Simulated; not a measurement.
System: BH, net charge 0, triplet state. This is an excited triplet: at this geometry the singlet lies 1.31 eV lower at CCSD(T)/CBS(aug-cc-pVTZ,aug-cc-pVQZ). 
Geometry from a B3LYP-D3(BJ)/def2-TZVP optimisation:
```xyz
2

B      0.0000     0.0000    -0.1987
H      0.0000     0.0000     0.9933
```
Charge 0, spin multiplicity 3.

Basis-set convergence of Hartree-Fock and MP2 correlation energies (hartree) with the program. Cores are frozen in the correlated levels unless marked. Open shells are spin-unrestricted. Spin-orbit coupling is left out. Non-relativistic.

| basis | functions | E(HF) | E(corr, MP2) |
|---|---|---|---|
| cc-pVDZ | 19 | -25.11174 | -0.04011 |
| cc-pVTZ | 44 | -25.11664 | -0.05031 |
| cc-pVQZ | 85 | -25.11802 | -0.05378 |
| cc-pV5Z | 146 | -25.11831 | -0.05505 |

Extrapolating the two largest sets (X = 4 and 5) as X^-3: E(corr) = (125·(-0.05505) - 64·(-0.05378))/61 = -0.0564 Eh, an estimate of the basis-set limit. The largest set recovers 97.6 % of it, the smallest 71.1 %.
